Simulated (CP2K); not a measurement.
# GFN2-xTB run of C4H6S (SMILES C=C1CCS1)

What is the vertical electron affinity of C4H6S at GFN2-xTB? 

Program for the calculation: CP2K 2026.2.

2 further runs of the same task are left out: 2 set aside as unsound or not needed.

**1. The system as given**

C4H6S: 11 atoms, total charge 0, spin state singlet. As SMILES, `C=C1CCS1`. The coordinates come from a GFN2-xTB relaxation.

Bond lengths: C1–C2 1.319 Å, C2–C3 1.500 Å, C3–C4 1.532 Å, C2–S5 1.771 Å, C4–S5 1.835 Å, C1–H6 1.075 Å, C1–H7 1.077 Å, C3–H8 1.091 Å, C3–H9 1.091 Å, C4–H10 1.088 Å, C4–H11 1.088 Å. Some angles: C1–C2–C3 133.3°, C1–C2–S5 130.6°, C3–C2–S5 96.0°, C2–C3–C4 95.0°, C3–C4–S5 92.4°, C2–S5–C4 76.6°, C2–C1–H6 121.8°, C2–C1–H7 120.7°, C2–C3–H8 113.1°, C2–C3–H9 113.0°.

**2. The energy at GFN2-xTB**

The input, qs.inp:

```
&GLOBAL
   PROJECT qs
   RUN_TYPE ENERGY
   PRINT_LEVEL MEDIUM
&END GLOBAL

&FORCE_EVAL
   METHOD QUICKSTEP
   &DFT
      CHARGE 0
      MULTIPLICITY 1
      &QS
         METHOD XTB
         EPS_DEFAULT 1.0E-10
         &XTB
            GFN_TYPE TBLITE
            &TBLITE
               METHOD GFN2
            &END TBLITE
            CHECK_ATOMIC_CHARGES F
         &END XTB
      &END QS
      &POISSON
         PERIODIC NONE
         POISSON_SOLVER ANALYTIC
      &END POISSON
      &SCF
         SCF_GUESS ATOMIC
         EPS_SCF 1.0E-06
         MAX_SCF 150
         ADDED_MOS 8
         &DIAGONALIZATION
            ALGORITHM STANDARD
         &END DIAGONALIZATION
         &MIXING
            METHOD DIRECT_P_MIXING
            ALPHA 0.4
         &END MIXING
         &SMEAR ON
            METHOD FERMI_DIRAC
            ELECTRONIC_TEMPERATURE [K] 300
         &END SMEAR
      &END SCF
      &PRINT
         &MOMENTS
            PERIODIC F
            REFERENCE COM
            MAX_MOMENT 1
         &END MOMENTS
         &MO ON
            ENERGIES T
            OCCUPATION_NUMBERS T
            NDIGITS 6
            &EACH
               QS_SCF 0
            &END EACH
            ADD_LAST NUMERIC
         &END MO
         &HIRSHFELD OFF
         &END HIRSHFELD
      &END PRINT
   &END DFT
   &SUBSYS
      &CELL
         ABC [angstrom] 10.6 12.6 11.2
         PERIODIC NONE
      &END CELL
      &COORD
         C      4.482120     7.634265     4.990515
         C      4.923150     6.551705     5.601275
         C      4.966700     5.100805     5.221995
         C      5.625090     4.641715     6.526445
         S      5.679140     6.352055     7.190065
         H      4.545020     8.606225     5.445235
         H      4.041790     7.572085     4.009935
         H      3.976740     4.672035     5.057385
         H      5.573680     4.909565     4.335585
         H      6.623260     4.222095     6.419965
         H      5.013300     3.993775     7.149805
      &END COORD
   &END SUBSYS
&END FORCE_EVAL
```

Run with:

```sh
OMP_NUM_THREADS=1 cp2k.psmp qs.inp > qs.out
```

Output:

```text
CP2K| version string:                                       CP2K version 2026.2
[...]
 GLOBAL| Method name                                                        CP2K
[...]
 GLOBAL| Run type                                                         ENERGY
[...]
                             - Atoms:                                         11
[...]
                             - Spherical basis functions:                     31
[...]
 Number of electrons:                                                         28
[...]
  *** SCF run converged in    13 steps ***
[...]
  Fermi energy:                                                -0.26249918017220
[...]
 TB_DIPOLE| Moment [Debye]         -0.28626317      -1.19873310      -1.01035155
 TB_DIPOLE| Derivative [a.u.]       0.00000000       0.00000000       0.00000000
[...]
 ENERGY| Total FORCE_EVAL ( QS ) energy [hartree]            -14.822967817342414
[...]
```

Wall time 0.84 s (1 thread of Intel Xeon 6975P-C (Granite Rapids), shared host); peak memory 0.19 GiB.

**3. The doublet anion, same level**

The input, job.inp:

```
&GLOBAL
   PROJECT job
   RUN_TYPE ENERGY
   PRINT_LEVEL MEDIUM
&END GLOBAL
&FORCE_EVAL
   METHOD QUICKSTEP
   &DFT
      CHARGE -1
      MULTIPLICITY 2
      UKS T
      &QS
         METHOD XTB
         EPS_DEFAULT 1.0E-10
         &XTB
            GFN_TYPE TBLITE
            &TBLITE
               METHOD GFN2
            &END TBLITE
            CHECK_ATOMIC_CHARGES F
         &END XTB
      &END QS
      &POISSON
         PERIODIC NONE
         POISSON_SOLVER ANALYTIC
      &END POISSON
      &SCF
         SCF_GUESS ATOMIC
         EPS_SCF 1.0E-06
         MAX_SCF 150
         ADDED_MOS 4
         &DIAGONALIZATION
            ALGORITHM STANDARD
         &END DIAGONALIZATION
         &MIXING
            METHOD DIRECT_P_MIXING
            ALPHA 0.4
         &END MIXING
      &END SCF
      &PRINT
         &MOMENTS
            PERIODIC F
            REFERENCE COM
            MAX_MOMENT 1
         &END MOMENTS
         &MO ON
            ENERGIES T
            OCCUPATION_NUMBERS T
            NDIGITS 6
            &EACH
               QS_SCF 0
            &END EACH
            ADD_LAST NUMERIC
         &END MO
         &HIRSHFELD OFF
         &END HIRSHFELD
      &END PRINT
   &END DFT
   &SUBSYS
      &CELL
         ABC 10.6 12.6 11.2
         PERIODIC NONE
      &END CELL
      &COORD
         C      4.482120     7.634265     4.990515
         C      4.923150     6.551705     5.601275
         C      4.966700     5.100805     5.221995
         C      5.625090     4.641715     6.526445
         S      5.679140     6.352055     7.190065
         H      4.545020     8.606225     5.445235
         H      4.041790     7.572085     4.009935
         H      3.976740     4.672035     5.057385
         H      5.573680     4.909565     4.335585
         H      6.623260     4.222095     6.419965
         H      5.013300     3.993775     7.149805
      &END COORD
   &END SUBSYS
&END FORCE_EVAL
```

Run with:

```sh
OMP_NUM_THREADS=1 cp2k.psmp -i job.inp -o job.out
```

Output:

```text
CP2K| version string:                                       CP2K version 2026.2
[...]
 GLOBAL| Method name                                                        CP2K
[...]
 GLOBAL| Run type                                                         ENERGY
[...]
                             - Atoms:                                         11
[...]
                             - Spherical basis functions:                     31
[...]
 Number of electrons:                                                         15
[...]
  *** SCF run converged in    17 steps ***
[...]
  Fermi energy:                                                -0.01345711920682
[...]
 TB_DIPOLE| Moment [Debye]         -0.60519163      -0.73717897      -1.56419568
 TB_DIPOLE| Derivative [a.u.]       0.00000000       0.00000000       0.00000000
[...]
 ENERGY| Total FORCE_EVAL ( QS ) energy [hartree]            -14.945925454082188
[...]
```

Run time: 0.86 s. Hardware: 1 thread of Intel Xeon 6975P-C (Granite Rapids), shared host; peak memory 0.19 GiB.

**4. Outcome**

Level: GFN2-xTB.

| quantity | value |
| --- | --- |
| singlet C4H6S: total energy | -14.82297 Eh |
| singlet C4H6S: dipole moment (from atomic charges alone) | 1.59 D |
| singlet C4H6S: HOMO energy | -9.79 eV |
| singlet C4H6S: LUMO energy | -6.25 eV |
| singlet C4H6S: HOMO–LUMO gap | 3.55 eV |
| doublet anion: total energy | -14.94593 Eh |
| doublet anion: HOMO energy (highest over α and β) | -0.45 eV |
| doublet anion: LUMO energy (lowest over α and β) | -0.28 eV |
| vertical electron affinity (to the doublet anion) | 3.346 eV |

At fixed nuclei the extra electron is bound by 3.35 eV (323 kJ/mol). A minimal valence basis can't be trusted even for the sign of an electron affinity. No empirical shift is applied, and without it xTB methods put this difference several eV too high. The dipole (singlet C4H6S) comes from point charges on the atoms alone, without atomic dipoles, so it is partial.
